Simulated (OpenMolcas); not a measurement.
# One shape, several levels: triplet PH3

We compute a comparison of 3 runs (UHF/STO-3G, U-r2SCAN/STO-3G, UM06-2X/STO-3G) of triplet PH3. 

The results are computed with OpenMolcas 26.06.

## 1. The molecule

The species is PH3 (4 atoms), meant as a triplet with charge 0. As SMILES of the parent species, `P`. The coordinates come from a PBE0-D4/def2-TZVP relaxation. That shape belongs to the parent species and isn't relaxed for this state.

Bond lengths: P1–H2 1.420 Å, P1–H3 1.420 Å, P1–H4 1.420 Å. Angles: H2–P1–H3 93.1°, H2–P1–H4 93.1°, H3–P1–H4 93.1°.

## 2. The energy at UHF/STO-3G (run 1)

Input file coord.xyz:

```xyz
4

P      0.346000    -0.326500    -0.332800
H      0.630900    -0.034000     1.027000
H     -1.005500    -0.663000    -0.057200
H      0.028700     1.023500    -0.636900
```

Input file mol.input:

```
&GATEWAY
BasLib=$CurrDir
Coord=coord.xyz
Basis=STO-3G
Group=NoSym
&SEWARD
&SCF
UHF
Spin=3
Thresholds=1e-10 1e-07 1e-07 1e-05
PrOrbitals=1 1
```

The basis set STO-3G is read from a file made from the Basis Set Exchange's data (not shown).

The run is started by

```
$ export MOLCAS_MEM=1860
$ pymolcas mol.input > mol.log
```

Output:

```text
--- Start Module: gateway ---
[...]
--- Stop Module: gateway /rc=_RC_ALL_IS_WELL_ ---
--- Start Module: seward ---
[...]
      Basis functions           12
--- Stop Module: seward /rc=_RC_ALL_IS_WELL_ ---
--- Start Module: scf ---
[...]
       Convergence after  41 Iterations
[...]
::    Total SCF energy                               -338.2828922873
[...]
      Total spin, S                                     1.0040887760
[...]
      Total electronic charge=   18.000000
      Total            charge=   -0.000000
[...]
      Dipole Moment (debye):
      Origin of the operator (angstrom)=    0.3050   -0.2878   -0.2933
                   X=  1.3587E-01               Y= -6.5509E-01               Z= -1.6668E+00           Total=  1.7960E+00
      Quadrupole Moment (debye*angstrom):
[...]
--- Stop Module: scf /rc=_RC_ALL_IS_WELL_ ---
[...]
```

It took 2.3 s on 1 thread of Arm Neoverse V1, shared host; peak memory 0.37 GiB.

## 3. The energy at U-r2SCAN/STO-3G (run 2)

coord.xyz is that of step 2.

Input file mol.inp:

```
&GATEWAY
  BasLib=$CurrDir
  Coord=coord.xyz
  Basis=STO-3G
  Group=NoSym

&SEWARD
  GridInput
  Grid=UltraFine
  End of Grid

&SCF
  UHF
  Spin=3
  KSDFT=2
  1.0 MGGA_X_R2SCAN
  1.0 MGGA_C_R2SCAN
  Thresholds=1e-10 1e-07 1e-07 1e-05
  PrOrbitals=1 1
```

The basis set STO-3G is read from a file made from the Basis Set Exchange's data (not shown).

The run is started by

```
$ export MOLCAS_MEM=1860
$ pymolcas mol.inp > mol.log
```

Output:

```text
--- Start Module: gateway ---
[...]
--- Stop Module: gateway /rc=_RC_ALL_IS_WELL_ ---
--- Start Module: seward ---
[...]
      Basis functions           12
--- Stop Module: seward /rc=_RC_ALL_IS_WELL_ ---
--- Start Module: scf ---
[...]
       Convergence after  35 Iterations
[...]
::    Total KS-DFT energy                            -338.8908062512
[...]
      Total spin, S                                     1.0009030613
[...]
      Total electronic charge=   18.000000
      Total            charge=   -0.000000
[...]
      Dipole Moment (debye):
      Origin of the operator (angstrom)=    0.3050   -0.2878   -0.2933
                   X=  6.3884E-01               Y= -1.1877E+00               Z= -2.9088E-01           Total=  1.3796E+00
      Quadrupole Moment (debye*angstrom):
[...]
--- Stop Module: scf /rc=_RC_ALL_IS_WELL_ ---
[...]
```

Wall time 14 s (1 thread of Arm Neoverse V1, shared host); peak memory 0.37 GiB.

## 4. A single-point energy at UM06-2X/STO-3G (run 3)

coord.xyz is that of step 3.

Input file mol.input:

```
* H3P Kohn-Sham DFT
>>> EXPORT MOLCAS_PRINT=2
&GATEWAY
BasLib = $CurrDir
Coord = coord.xyz
Basis = STO-3G
Group = NoSym
&SEWARD
GridInput
Grid=UltraFine
End of Grid
&SCF
UHF
Spin = 3
KSDFT = M062X
Thresholds = 1e-10 1e-07 1e-07 1e-05
PrOrbitals = 1 1
```

The basis set STO-3G is read from a file made from the Basis Set Exchange's data (not shown).

The run is started by

```
$ export MOLCAS_MEM=1860
$ pymolcas mol.input > mol.log
```

Output:

```text
--- Start Module: gateway ---
[...]
--- Stop Module: gateway /rc=_RC_ALL_IS_WELL_ ---
--- Start Module: seward ---
[...]
      Basis functions           12
--- Stop Module: seward /rc=_RC_ALL_IS_WELL_ ---
--- Start Module: scf ---
[...]
       Convergence after  26 Iterations
[...]
::    Total KS-DFT energy                            -338.9105999447
[...]
      Total spin, S                                     1.0009552557
[...]
      Total electronic charge=   18.000000
      Total            charge=   -0.000000
[...]
      Dipole Moment (debye):
      Origin of the operator (angstrom)=    0.3050   -0.2878   -0.2933
                   X=  3.5039E-01               Y= -6.4574E-01               Z= -1.2529E+00           Total=  1.4524E+00
      Quadrupole Moment (debye*angstrom):
[...]
--- Stop Module: scf /rc=_RC_ALL_IS_WELL_ ---
[...]
```

Run time: 11 s. Hardware: 1 thread of Arm Neoverse V1, shared host; peak memory 0.37 GiB.

## 5. The series

```csv
run,level,integration grid,energy (Eh),dipole moment (D),⟨S²⟩,wall time
1,UHF/STO-3G,–,-338.282892,1.80,2.012,2.3 s
2,U-r2SCAN/STO-3G,UltraFine,-338.890806,1.38,2.003,14 s
3,UM06-2X/STO-3G,UltraFine,-338.910600,1.45,2.003,11 s
```

## 6. Summary of results

| quantity | value |
| --- | --- |
| run 3: total energy | -338.91060 Eh |
| run 3: dipole moment | 1.45 D |
| run 3: ⟨S²⟩ | 2.003 |

The dipole moment (its size) runs from 1.38 D (U-r2SCAN/STO-3G) to 1.80 D (UHF/STO-3G). Totals of different functionals can't be ranked against each other. In runs 1, 2, 3 the basis is minimal, so the values are rough. All runs together took 28 s, the longest 14 s.
